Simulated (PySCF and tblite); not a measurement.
¹³C shifts against TMS: measured, and computed as averages over conformers at 298.15 K (GIAO PBE0/pcSseg-1 (IEF-PCM, chloroform); weights PBE0-D3(BJ)/pcSseg-1 (IEF-PCM, chloroform) // GFN2-xTB; PySCF, tblite).

| molecule | atom | computed (ppm) | measured (ppm) |
| --- | --- | --- | --- |
| [CH:1]#[C:2][CH2:3][CH2:4][CH3:5] | C5 | 16.0 | 13.4 |
| [CH:1]#[C:2][CH2:3][CH2:4][CH3:5] | C3 | 22.9 | 20.6 |
| [CH:1]#[C:2][CH2:3][CH2:4][CH3:5] | C4 | 27.4 | 22.2 |
| [F:1][CH:2]1[CH2:3][CH2:4][CH2:5][CH2:6]1 | C4/C5 | 29.8 | 22.5 |
| [F:1][CH:2]1[CH2:3][CH2:4][CH2:5][CH2:6]1 | C3/C6 | 39.1 | ? |
| [CH3:1][O:2][c:3]1[cH:4][cH:5][cH:6][cH:7][cH:8]1 | C1 | 56.6 | 55.1 |
| [CH:1]#[C:2][CH2:3][CH2:4][CH3:5] | C1 | 75.3 | 68.7 |
| [CH:1]#[C:2][CH2:3][CH2:4][CH3:5] | C2 | 92.0 | 84 |
| [F:1][CH:2]1[CH2:3][CH2:4][CH2:5][CH2:6]1 | C2 | 100.0 | 95.5 |
| [CH3:1][O:2][c:3]1[cH:4][cH:5][cH:6][cH:7][cH:8]1 | C4/C8 | 118.8 | 113.9 |
| [CH3:1][O:2][c:3]1[cH:4][cH:5][cH:6][cH:7][cH:8]1 | C6 | 125.9 | 120.7 |
| [CH3:1][O:2][c:3]1[cH:4][cH:5][cH:6][cH:7][cH:8]1 | C5/C7 | 135.9 | 129.5 |
| [CH3:1][O:2][c:3]1[cH:4][cH:5][cH:6][cH:7][cH:8]1 | C3 | 167.7 | 159.6 |

**Question.** Fit a straight line to the complete rows and predict the measured shift of C3/C6 in FC1CCCC1.

**Answer.** measured = -3.40 + 0.9774·computed (12 points, rms 1.8 ppm, correlation 0.999). At 39.1 this gives 34.8 ppm; the measured value is 32.8 ppm, so the fit is off by 2.0.

Measured: Pretsch, Buehlmann, Badertscher, Structure Determination of Organic Compounds, 4th ed. (2009) (not stated per compound (mostly CDCl3 or CCl4)); Stadelmann, Balmer, Riniker, Ebert, PCCP 2022 (CDCl3).

For scale, the study of FC1CCCC1 took 23 s on 1 thread of Arm Neoverse V1, shared host (rough), launched as `OMP_NUM_THREADS=1 python ens_run.py task.json out`.
